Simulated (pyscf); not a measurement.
Thermochemistry of product channels of Cl–Sn(Cl)(Cl)–Cl + H atom (H•) on the doublet surface, in eV, from ωB97M-D3(BJ)/def2-TZVP energies (ideal gas, 1 atm, RRHO with modes under 100 cm⁻¹ raised to 100, one conformer, R ln 2 for chiral ones without a mode under 150 cm⁻¹). Single points on ωB97X-D3(BJ)/def2-SVP structures (PySCF, gas phase).

```tsv
products	ΔE	ΔH(298 K)	ΔG(600 K)	ΔG(900 K)
hydrogen chloride (HCl) + Cl–Sn:–Cl [singlet] + Cl atom (Cl•)	+0.84	+0.95	-0.10	-0.58
Cl atom (Cl•) + Cl–SnH(Cl)–Cl	[?]	+0.57	+0.44	+0.40
chlorine (Cl–Cl) + Cl–SnH•–Cl	+1.69	+1.77	+1.39	+1.23
hydrogen chloride (HCl) + Cl–Sn•(Cl)–Cl	[?]	-0.89	-1.22	-1.36
```

Complete the blanks.


- Cl atom (Cl•) + Cl–SnH(Cl)–Cl, ΔE: +0.45
- hydrogen chloride (HCl) + Cl–Sn•(Cl)–Cl, ΔE: -1.02

The channel to HCl + Cl–Sn:–Cl [singlet] + Cl• turns favourable between 298 and 1200 K (ΔG from +0.42 eV to -1.04 eV).

These are energies of the channels, which say nothing of barriers. Left out: orbital degeneracy and the spin-orbit lowering of Cl. Elements past Kr carry the def2 core potentials, without spin-orbit coupling.
